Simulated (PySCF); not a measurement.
B3LYP has the VWN-RPA correlation part, as in Gaussian. 

Cartesian coordinates (Å):
SMILES: C=CC=C
```xyz
10

C      1.7502    -0.3960    -0.4916
C      0.6560    -0.1118     0.2164
C     -0.6560     0.1117    -0.3633
C     -1.7502     0.3960     0.3448
H      2.7093    -0.5552    -0.0178
H      1.7164    -0.4777    -1.5719
H      0.7235    -0.0368     1.2984
H     -0.7235     0.0368    -1.4452
H     -1.7164     0.4778     1.4251
H     -2.7093     0.5553    -0.1291
```
Charge 0, multiplicity 1.

Q: Predict the total energy, dipole moment, LUMO, HOMO–LUMO gap and HOMO from B3LYP-D3(BJ)/def2-TZVP in PySCF.

A: 
| Property | Result |
|---|---|
| total energy | -156.0687 Ha |
| dipole moment | 0.00 D |
| LUMO | -1.07 eV |
| HOMO–LUMO gap | 5.53 eV |
| HOMO | -6.60 eV |
